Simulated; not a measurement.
**2H WSe2**

Computed with PBE-D3(BJ) (PAW).

Cell: relaxed at this level.

```
Item                            Result
-------------------------  -----------
interlayer binding energy  37.0 meV/Å²
layer repeat distance          6.393 Å
gap between the layers         3.025 Å
```

Spin–orbit coupling is not included.

Static lattice: no zero-point or thermal effects.

The result took around 5 core-minutes (rough).
